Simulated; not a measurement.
HOB, singlet along the distance O2-H3

Starting geometry (PBE0/def2-TZVP stationary point for this spin, not checked as a minimum):

```xyz
3

B     0.0000    0.0000    1.1655
O     0.0000    0.0000   -0.1066
H     0.0000    0.0000   -1.0588
```

From there H3 moves along the line of the two atoms named below, all else staying in place; atoms are numbered as listed. Energies are in kcal/mol, counted from the starting geometry at the same level.

Basis 6-31G. Correlated methods freeze the noble-gas cores. R marks a restricted (for open shells ROHF) determinant, U an unrestricted one. Active spaces: valence = (10e, 9o) chosen from the atoms' valence shells.

Unrestricted rows (U) aren't spin-pure: their determinants' ⟨S²⟩ exceeds S(S+1) by up to 1.14, so they mix in states of higher spin. Coupled cluster chose its determinant by a search with trial CCSD, here up to 0.32 eV above the lowest Hartree–Fock solution of its kind, and MP2 stands on that determinant too. Runs in a small pair space aren't shown, since their orbitals change along the scan. A value is left out where its run failed or describes another state than the reference as far as symmetry and spin tell, or, spin-broken singlets apart, can't be checked. So is a cluster or MP2 value whose T1 reaches 0.2, or 0.1 on a determinant over 1 eV above the lowest, or whose CCSD ends far below full CI on such a determinant.

Full CI is exact within this basis and frozen core; it isn't the basis-set limit. The frozen core follows each run's orbitals, which can shift R against U totals by a few meV.

| distance O2-H3 (Å) | full CI | unpaired electrons (full CI) | error RMP2 | error UCCSD | error CISDTQ | error RCCSDT(Q) | error UCCSDT(Q) | error MRCISD+Q (valence space) |
| --- | --- | --- | --- | --- | --- | --- | --- | --- |
| 0.773 | 34.5 | 0.07 | 0.1 | -0.4 | -0.1 | 0.0 | 0.0 | -0.2 |
| 0.862 | 7.4 | 0.07 | 0.0 | -0.2 | -0.1 | 0.0 | 0.0 | -0.1 |
| 0.952 | 0.0 | 0.08 | 0.0 | 0.0 | 0.0 | 0.0 | 0.0 | 0.0 |
| 1.063 | 5.0 | 0.08 | 0.2 | 0.3 | 0.1 | 0.0 | 0.0 | 0.3 |
| 1.157 | 14.9 | 0.09 | 0.6 | 0.7 | 0.2 | 0.0 | 0.0 | 0.7 |
| 1.332 | 36.1 | 0.14 | 2.9 | 2.2 | 0.5 | -0.1 | -0.1 | 2.3 |
| 1.505 | 50.5 | 0.42 | 10.0 | – | 1.6 | -0.5 | – | -0.8 |
| 1.805 | 53.9 | 1.53 | 29.6 | 6.1* | 4.0 | -3.3* | -0.1 | -1.9 |
| 2.144 | 51.7 | 1.94 | 35.9 | 3.9 | 4.9 | -5.6* | 0.3 | -2.3 |
| 2.559 | 50.5 | 2.06 | – | 3.1 | 5.2 | – | 0.0 | -2.4 |
| 3.307 | 50.1 | 2.09 | -13.4 | 2.8 | 5.4 | -3.6* | -0.2 | -2.4 |

An asterisk marks runs whose energy the program itself flagged as in doubt.

Unpaired electrons are Σ n²(2−n)² over natural occupations. Errors are those of relative energies. In total energy the starting point itself misses full CI by: RMP2 12.5, UCCSD 3.3, CISDTQ 0.5, RCCSDT(Q) 0.0, UCCSDT(Q) 0.0, MRCISD+Q (valence space) 3.3 kcal/mol.

Spread of the error over the points with a reference, to 3.307 Å (largest less smallest): UCCSDT(Q) 0.5 (10 of 11 points), MRCISD+Q (valence space) 4.7, CISDTQ 5.5, RCCSDT(Q) 5.6 (10 of 11 points), UCCSD 6.4 (10 of 11 points), RMP2 49.4 (10 of 11 points) kcal/mol.

Going outwards, the relative energy of RMP2 first misses by more than 1.0 kcal/mol at 1.332 Å.

Going outwards, the relative energy of UCCSD first misses by more than 1.0 kcal/mol at 1.332 Å.

Going outwards, the relative energy of CISDTQ first misses by more than 1.0 kcal/mol at 1.505 Å.

Going outwards, the relative energy of RCCSDT(Q) first misses by more than 1.0 kcal/mol at 1.805 Å.

Going outwards, the relative energy of MRCISD+Q (valence space) first misses by more than 1.0 kcal/mol at 1.332 Å.

CISDTQ is cut at a fixed excitation level from one determinant, and lies 5.4 kcal/mol too high at 3.307 Å.

Time and hardware: 246 timed runs behind this (inputs of 3 atoms) took 0.09 s to 3.6 min of wall time each (median 0.52 s), on one thread of Intel Xeon Platinum 8488C. Among them: PBE/6-31G (11 runs), 0.15 to 0.84 s each; PBE0/6-31G (16 runs), 0.15 to 0.78 s each; CCSD(T)/6-31G (16 runs), 0.12 to 1.2 s each; CCSDT(Q)/6-31G (16 runs), 0.42 to 4.1 s each; CCSDTQ/6-31G (11 runs), 4.2 to 15 s each. Launch command: `dft run in.yaml --threads 1 --pin off --events-out ev --progress --plain --max-ram 2393MiB`. The times give a sense of scale, and aren't a controlled comparison. The hosts were shared, and the program was a development build.
